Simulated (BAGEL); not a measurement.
# BH3 (SMILES B) at NEVPT2(6,7)/6-31G(d) (density fitting with qzvpp-jkfit, spherical functions)

What is the energy change on altering one bond length of BH3 at NEVPT2(6,7)/6-31G* (density fitting with qzvpp-jkfit, spherical functions)? 

The calculation is run with BAGEL 1.2.2.

## Step 1: The structure to begin with

BH3 has 4 atoms, charge 0, and is taken as a singlet. SMILES: `B`. The shape is that of a PBE0-D4/def2-TZVP optimisation.

Bond lengths: B1–H2 1.193 Å, B1–H3 1.193 Å, B1–H4 1.193 Å. Angles: H2–B1–H3 120.0°, H2–B1–H4 120.0°, H3–B1–H4 120.0°.

## Step 2: The energy at NEVPT2(6,7)/6-31G(d) (density fitting with qzvpp-jkfit, spherical functions)

input.json

```json
{ "bagel": [

{
  "title": "molecule",
  "basis": "6-31gs.json",
  "df_basis": "qzvpp-jkfit",
  "angstrom": true,
  "geometry": [
    { "atom": "B", "xyz": [    0.013900,   -0.015100,   -0.005100 ] },
    { "atom": "H", "xyz": [    0.982200,    0.381700,    0.568800 ] },
    { "atom": "H", "xyz": [   -0.276200,   -1.171800,    0.043000 ] },
    { "atom": "H", "xyz": [   -0.664400,    0.744900,   -0.626900 ] }
  ]
},
{
  "title": "hf"
},
{
  "title": "casscf",
  "nstate": 1,
  "nact": 7,
  "nclosed": 1,
  "maxiter": 200,
  "natocc": true
},
{
  "title": "nevpt2",
  "nstate": 1,
  "nact": 7,
  "nclosed": 1,
  "maxiter": 200,
  "natocc": true,
  "ncore": 1
}

]}
```

The basis set 6-31G* is read from a file made from the Basis Set Exchange's data (not shown).

The run is started by

```bash
$ BAGEL_NUM_THREADS=1 BAGEL input.json > input.out
```

The log of the run:

```text
* using 1 threads per process

  ===============================================================
  ===============================================================

  *** Geometry ***

  { "atom" : "B", "xyz" : [      0.026267,     -0.028535,     -0.009638 ] },
  { "atom" : "H", "xyz" : [      1.856089,      0.721308,      1.074876 ] },
  { "atom" : "H", "xyz" : [     -0.521942,     -2.214381,      0.081258 ] },
  { "atom" : "H", "xyz" : [     -1.255534,      1.407657,     -1.184669 ] },

  Number of auxiliary basis functions:      129

  Since a DF basis is specified, we compute 2- and 3-index integrals:
    o Being stored without compression. Storage requirement is 0.000 GB

  Number of basis functions:       20
  Number of electrons      :        8

    * METHOD: MOLECULE                             0.02

  *** RHF ***

  === Nuclear Repulsion ===
     7.4188382348

      * DIIS with orbital gradients will be used.

  === RHF iteration (6-31gs.json) ===
      0        -26.37326870          0.01943365           0.00
      1        -26.38822751          0.00460979           0.00
      2        -26.38929472          0.00025831           0.00
      3        -26.38930118          0.00004554           0.00
      4        -26.38930136          0.00000526           0.00
      5        -26.38930136          0.00000040           0.00
      6        -26.38930136          0.00000006           0.00
      7        -26.38930136          0.00000001           0.00
    * SCF iteration converged.

    * Permanent dipole moment:
           (   -0.000033,     0.000020,     0.000079) a.u.

    * METHOD: HF                                   0.02

  ---------------------------
      CASSCF calculation
  ---------------------------

    * nstate   :      1
    * nclosed  :      1
    * nact     :      7
    * nvirt    :     12
  === CASSCF iteration (6-31gs.json) ===

    * Using the second-order algorithm

      0  0       -26.40381458     3.49e-03      0.01

      1  0       -26.43111204     4.14e-03      0.01

      2  0       -26.43599468     1.26e-03      0.01

      3  0       -26.43733909     9.16e-04      0.01

      4  0       -26.43771836     4.38e-04      0.01

      5  0       -26.43779783     1.76e-04      0.01

      6  0       -26.43781180     6.74e-05      0.01

      7  0       -26.43781409     2.57e-05      0.01

[... 147 lines of this table left out ...]

     82  0       -26.44143037     3.90e-08      0.01

     83  0       -26.44143037     2.02e-08      0.01

     84  0       -26.44143037     1.05e-08      0.01

     85  0       -26.44143037     5.41e-09      0.01

    * Second-order optimization converged. *

     guess   0:   closed 111....              open .......

  === FCI iteration ===

      0  0       -26.38903209     8.77e-03      0.00
      1  0       -26.43934579     2.11e-03      0.00
      2  0       -26.44136417     4.06e-04      0.00
      3  0       -26.44142837     6.77e-05      0.00
      4  0       -26.44143031     1.15e-05      0.00
      5  0       -26.44143037     2.47e-06      0.00
      6  0       -26.44143037     5.42e-07      0.00
      7  0       -26.44143037     9.10e-08      0.00
      8  0       -26.44143037     1.66e-08      0.00
      9  0       -26.44143037     2.85e-09      0.00
     10  0       -26.44143037     5.11e-10      0.00
     11  0       -26.44143037     1.04e-10      0.00
     12  0 *     -26.44143037     1.90e-11      0.00

     * ci vector, state   0, <S^2> = 0.0000
       222....     0.9852702700
       22...2.    -0.0609527534
       2.2.2..    -0.0568710170

    * METHOD: CASSCF                               0.90

    * freezing 1 orbital

  === DF-NEVPT2 calculation ===

    * 3-index integral transformation done
    * assembly done

      NEVPT2 correlation energy:   -0.0291601922      0.00

          (+0)      0.0000000000
          (+0)'     0.0000000000
          (+1)      0.0000000000
          (+1)'     0.0000000000
          (+2)      0.0000000000
          (-1)      0.0000000000
          (-1)'    -0.0109178626
          (-2)     -0.0182423295

      NEVPT2 total energy:        -26.4705905660

    * METHOD: NEVPT2                               1.31

  ===============================================================
```

Run time: 2.5 s. Hardware: 1 thread of Intel Xeon Platinum 8488C (Sapphire Rapids), shared host; peak memory 0.2 GiB.

## Step 3: The distorted shape

calc.json

```json
{ "bagel": [

{
  "title": "molecule",
  "basis": "6-31gs.json",
  "df_basis": "qzvpp-jkfit",
  "angstrom": "true",
  "geometry": [
    { "atom": "B", "xyz": [    0.158940,    0.563211,   -0.029148 ] },
    { "atom": "H", "xyz": [    1.127240,    0.960011,    0.544752 ] },
    { "atom": "H", "xyz": [   -0.276200,   -1.171800,    0.043000 ] },
    { "atom": "H", "xyz": [   -0.519360,    1.323211,   -0.650948 ] }
  ]
},
{
  "title": "hf"
},
{
  "title": "casscf",
  "nstate": 1,
  "nact": 7,
  "nclosed": 1,
  "nspin": 0,
  "maxiter": 200,
  "natocc": "true"
},
{
  "title": "nevpt2",
  "nstate": 1,
  "nact": 7,
  "nclosed": 1,
  "nspin": 0,
  "maxiter": 200,
  "natocc": "true",
  "ncore": 1
}

]}
```

The basis set 6-31G* is read from a file made from the Basis Set Exchange's data (not shown).

The run is started by

```bash
$ BAGEL_NUM_THREADS=1 BAGEL calc.json > calc.out
```

The log of the run:

```text
* using 1 threads per process

  ===============================================================
  ===============================================================

  *** Geometry ***

  { "atom" : "B", "xyz" : [      0.300353,      1.064315,     -0.055082 ] },
  { "atom" : "H", "xyz" : [      2.130175,      1.814158,      1.029432 ] },
  { "atom" : "H", "xyz" : [     -0.521942,     -2.214381,      0.081258 ] },
  { "atom" : "H", "xyz" : [     -0.981448,      2.500506,     -1.230113 ] },

  Number of auxiliary basis functions:      129

  Since a DF basis is specified, we compute 2- and 3-index integrals:
    o Being stored without compression. Storage requirement is 0.000 GB

  Number of basis functions:       20
  Number of electrons      :        8

    * METHOD: MOLECULE                             0.02

  *** RHF ***

  === Nuclear Repulsion ===
     6.5748026544

      * DIIS with orbital gradients will be used.

  === RHF iteration (6-31gs.json) ===
      0        -26.29454807          0.01927655           0.00
      1        -26.31185223          0.00542689           0.00
      2        -26.31352340          0.00050653           0.00
      3        -26.31354099          0.00011008           0.00
      4        -26.31354180          0.00001189           0.00
      5        -26.31354182          0.00000188           0.00
      6        -26.31354182          0.00000015           0.00
      7        -26.31354182          0.00000002           0.00
      8        -26.31354182          0.00000000           0.00
    * SCF iteration converged.

    * Permanent dipole moment:
           (   -0.105105,    -0.418976,     0.017483) a.u.

    * METHOD: HF                                   0.02

  ---------------------------
      CASSCF calculation
  ---------------------------

    * nstate   :      1
    * nclosed  :      1
    * nact     :      7
    * nvirt    :     12
  === CASSCF iteration (6-31gs.json) ===

    * Using the second-order algorithm

      0  0       -26.34412500     7.14e-03      0.01

      1  0       -26.37119289     3.60e-03      0.01

      2  0       -26.37835301     1.08e-03      0.01

      3  0       -26.37912376     4.94e-04      0.01

      4  0       -26.37921955     1.85e-04      0.01

      5  0       -26.37923775     8.87e-05      0.01

      6  0       -26.37924321     5.39e-05      0.01

      7  0       -26.37924515     3.39e-05      0.01

[... 289 lines of this table left out ...]

    153  0       -26.38199037     3.75e-08      0.01

    154  0       -26.38199037     1.94e-08      0.01

    155  0       -26.38199037     1.02e-08      0.01

    156  0       -26.38199037     5.38e-09      0.01

    * Second-order optimization converged. *

     guess   0:   closed 111....              open .......

  === FCI iteration ===

      0  0       -26.31234458     8.78e-03      0.00
      1  0       -26.37736968     2.78e-03      0.00
      2  0       -26.38171593     7.19e-04      0.00
      3  0       -26.38197619     1.61e-04      0.00
      4  0       -26.38198983     3.09e-05      0.00
      5  0       -26.38199034     6.49e-06      0.00
      6  0       -26.38199037     1.42e-06      0.00
      7  0       -26.38199037     2.99e-07      0.00
      8  0       -26.38199037     6.19e-08      0.00
      9  0       -26.38199037     1.36e-08      0.00
     10  0       -26.38199037     2.93e-09      0.00
     11  0       -26.38199037     6.88e-10      0.00
     12  0       -26.38199037     1.50e-10      0.00
     13  0 *     -26.38199037     3.46e-11      0.00

     * ci vector, state   0, <S^2> = -0.0000
       222....    -0.9697986963
       22.2...     0.1920928794
       2.2..2.     0.0664588183
       .22.2..     0.0616864964

    * METHOD: CASSCF                               1.75

    * freezing 1 orbital

  === DF-NEVPT2 calculation ===

    * 3-index integral transformation done
    * assembly done

      NEVPT2 correlation energy:   -0.0249956771      0.00

          (+0)      0.0000000000
          (+0)'     0.0000000000
          (+1)      0.0000000000
          (+1)'     0.0000000000
          (+2)      0.0000000000
          (-1)      0.0000000000
          (-1)'    -0.0102063315
          (-2)     -0.0147893456

      NEVPT2 total energy:        -26.4069860449

    * METHOD: NEVPT2                               1.31

  ===============================================================
```

Run time: 3.6 s. Hardware: 1 thread of Intel Xeon Platinum 8488C (Sapphire Rapids), shared host; peak memory 0.2 GiB.

## Step 4: Results

At NEVPT2(6,7)/6-31G* (density fitting with qzvpp-jkfit, spherical functions), 1 core orbital frozen:

| quantity | value |
| --- | --- |
| first shape: total energy | -26.47059 Eh |
| distorted shape: total energy | -26.40699 Eh |
| energy change with the B1–H3 bond stretched from 1.193 to 1.790 Å | 1.731 eV |

With the B1–H3 bond stretched from 1.193 to 1.790 Å the energy rises by 1.73 eV (40 kcal/mol). The first shape isn't relaxed at this level, so the change isn't measured from a minimum. 
